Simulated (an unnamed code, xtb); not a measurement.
Zero-point energy: GFN1-xTB against CCSD(T) for 12 period-3 main-group species (kcal/mol; each level at its own relaxed geometries; xtb for GFN1-xTB, GFN2-xTB; the unnamed code for the rest; where no basis is named, def2-TZVP; correlated levels with the program's default frozen cores; DFT functionals carry a dispersion term only where D3 is named; B3LYP without a tag has the VWN-RPA local term).

| species | quantity | GFN1-xTB |
|---|---|---|
| BH2Cl, singlet | harmonic zero-point energy | 12.78 |
| SiCl2, singlet | harmonic zero-point energy | 1.71 |
| [AlHF]+, singlet | harmonic zero-point energy | 4.82 |
| SiH4, singlet | harmonic zero-point energy | 18.65 |
| SiHCl, singlet | harmonic zero-point energy | 4.61 |
| [SiH2F]+, singlet | harmonic zero-point energy | 10.16 |
| [SH3]+, singlet | harmonic zero-point energy | 16.03 |
| PH5, singlet | harmonic zero-point energy | 25.79 |
| [PH4]+, singlet | harmonic zero-point energy | 21.46 |
| SiH2, singlet | harmonic zero-point energy | 7.15 |
| SH2, singlet | harmonic zero-point energy | 9.43 |
| [AlHCl]+, singlet | harmonic zero-point energy | 4.63 |

Question: Predict the sign and size of the difference between GFN1-xTB and CCSD(T) for these rows.

Answer: Over these rows GFN1-xTB lies above CCSD(T) in 0 and below it in 12. Mean signed difference -0.60 kcal/mol (median -0.48), mean absolute 0.60 kcal/mol. Range: -1.52 ([SiH2F]+, singlet) to -0.06 (SiCl2, singlet); the mean absolute value is 5.0 % of the mean CCSD(T) value. Mean absolute difference of the other levels: GFN2-xTB 0.77, B3LYP/6-31G* 0.12. Closest to frozen-core CCSD(T)/def2-TZVP on these rows: B3LYP/6-31G* (levels within 20 % of the best count alike).

| species | quantity | GFN1-xTB | GFN2-xTB | B3LYP/6-31G* | CCSD(T) | GFN1-xTB − CCSD(T) |
|---|---|---|---|---|---|---|
| [SiH2F]+, singlet | harmonic zero-point energy | 10.16 | 10.78 | 11.70 | 11.68 | -1.52 |
| PH5, singlet | harmonic zero-point energy | 25.79 | 25.78 | 26.54 | 26.94 | -1.14 |
| SiH4, singlet | harmonic zero-point energy | 18.65 | 18.81 | 19.66 | 19.77 | -1.12 |
| [PH4]+, singlet | harmonic zero-point energy | 21.46 | 20.56 | 22.40 | 22.25 | -0.79 |
| [AlHF]+, singlet | harmonic zero-point energy | 4.82 | 5.41 | 5.47 | 5.46 | -0.64 |
| BH2Cl, singlet | harmonic zero-point energy | 12.78 | 12.78 | 13.42 | 13.36 | -0.58 |
| [AlHCl]+, singlet | harmonic zero-point energy | 4.63 | 5.39 | 4.94 | 5.02 | -0.39 |
| [SH3]+, singlet | harmonic zero-point energy | 16.03 | 14.33 | 16.63 | 16.36 | -0.33 |
| SiH2, singlet | harmonic zero-point energy | 7.15 | 7.24 | 7.34 | 7.43 | -0.28 |
| SiHCl, singlet | harmonic zero-point energy | 4.61 | 4.60 | 4.79 | 4.88 | -0.27 |
| SH2, singlet | harmonic zero-point energy | 9.43 | 8.74 | 9.50 | 9.54 | -0.11 |
| SiCl2, singlet | harmonic zero-point energy | 1.71 | 1.50 | 1.69 | 1.78 | -0.06 |

CCSD(T) is a level with limits of its own, so these are differences from it and not errors. How the rows were picked: each rests on the lowest structure that CCSD(T) found for a species, here main-group singlets alone, and only if it has the bonds drawn (isomer and cluster sets apart). 29 such values of this class stand on points that pass the checks (modes over 15 cm⁻¹, clear bonding, no singlet with degenerate open orbitals and, where defined, T1 under 0.022 for singlets or 0.03 for open shells and <S²> within 0.1 of the pure value); d metals and atoms beyond krypton are not taken. For 25 of them GFN1-xTB reaches like points (same bonds, angles within 12°, torsions within 30°, angle sums at three-coordinate atoms within 8°) that pass too; the other 4 are left out, so the spread may be understated. These 12, one a species, are a random draw from those not tabulated elsewhere. Differences are taken before rounding.

SiCl2, singlet, SiHCl, singlet, SiH2, singlet: The log notes that the restricted HF determinant, a minimum among restricted ones, is lowered by spin polarisation, as is common in HF with low-lying triplets, stretched bonds or diradicals.
